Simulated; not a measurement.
## H2Al–Al, triplet: how well a Morse curve fills in a stretch

Starting geometry (PBE0/def2-TZVP stationary point for this spin, which needn't be the lowest; state B1):

```yaml
atoms:
  - { symbol: Al, position_ang: [0.0000, 0.0000, -1.2010] }
  - { symbol: Al, position_ang: [0.0000, 0.0000, 1.3441] }
  - { symbol: H, position_ang: [0.0000, 1.4184, -1.9165] }
  - { symbol: H, position_ang: [0.0000, -1.4184, -1.9165] }
```

Atom H3 moves along the line of the distance Al1-H3, all else staying in place. Energies are in eV from the starting point at each level.

Basis 6-31G. Only valence electrons are correlated (noble-gas cores frozen). R marks a restricted (for open shells ROHF) determinant, U an unrestricted one.

Full CI is exact within this basis and frozen core; it isn't the basis-set limit. The frozen core follows each run's orbitals, which can shift R against U totals by a few meV.

| distance Al1-H3 (Å) | full CI | UCCSD(T) | PBE |
| --- | --- | --- | --- |
| 1.261 | 1.310 | 1.307 | 1.266 |
| 1.397 | 0.418 | 0.416 | 0.395 |
| 1.589 | 0.000 | 0.000 | 0.000 |
| 1.780 | 0.094 | 0.098 | 0.113 |
| 1.953 | 0.381 | 0.388 | 0.418 |
| 2.164 | 0.821 | 0.836 | 0.889 |
| 2.551 | ? | ? | ? |
| 2.866 | 2.009 | 2.066 | 2.246 |
| 3.493 | 2.278 | 2.326 | 2.606 |
| 4.260 | 2.292 | 2.305 | 2.654 |
| 5.303 | 2.293 | 2.307 | 2.667 |

A Morse curve E(r) = E0 + De (1 − exp(−a (r − re)))² is laid through the three points about the minimum (1.397, 1.589, 1.780 Å), with E0 + De set to the last point:

| level | re (Å) | a (1/Å) | E0 (eV) | De (eV) | k = 2 De a² (eV/Å²) |
| --- | --- | --- | --- | --- | --- |
| full CI | 1.627 | 1.555 | -0.009 | 2.302 | 11.1 |
| UCCSD(T) | 1.625 | 1.559 | -0.008 | 2.315 | 11.3 |
| PBE | 1.619 | 1.472 | -0.006 | 2.673 | 11.6 |

Task: Use the full-CI fit to predict the withheld energy at 2.551 Å.

Result: exp(−1.555 × (2.551 − 1.627)) = 0.2377; E = -0.009 + 2.302 × (1 − 0.2377)² = 1.329 eV. Full CI in 6-31G gives 1.582 eV, so the Morse form is 0.253 eV too low there (11.0 % of De). So large a miss says that the curve isn't Morse-like here, as when the state changes its character along the stretch. At the other points past the fit it misses by up to 0.34 eV (at 2.866 Å), so the curve isn't Morse-like throughout. UCCSD(T) gives 1.627 eV. PBE gives 1.743 eV.

Unrestricted rows (U, and Kohn–Sham where it breaks symmetry) aren't spin-pure: their determinants' ⟨S²⟩ exceeds S(S+1) by up to 0.69, so they mix in states of higher spin. Coupled cluster chose its determinant by a search with trial CCSD, here up to 0.39 eV above the lowest Hartree–Fock solution of its kind.

Kohn–Sham is unrestricted where that lies lower.

De here is the energy of pulling rigid fragments apart in this basis, without relaxation or zero-point terms. The set has no polarisation functions, so bonds come out too long and too weak, most of all with atoms from Na to Ar.

In so small a basis the reference is far from its limit while semilocal and hybrid functionals are nearer theirs, so the functionals' errors here hold much of the reference's basis and frozen-core error, which can add to them or hide them.

Time and hardware: 231 timed runs behind this (inputs of 4 atoms) took 0.24 s to 3.1 min of wall time each (median 2.1 s), on one thread of Intel Xeon 6975P-C. For example: PBE0/6-31G (11 runs), 0.87 to 8.5 s each; PBE/6-31G (11 runs), 0.87 to 3.5 s each; CCSD(T)/6-31G (22 runs), 0.99 to 6.5 s each. Launch command: `dft run in.yaml --threads 1 --pin off --events-out ev --progress --plain --max-ram 2393MiB`. The times give a sense of scale, and aren't a controlled comparison. The hosts were shared, and the program was a development build.
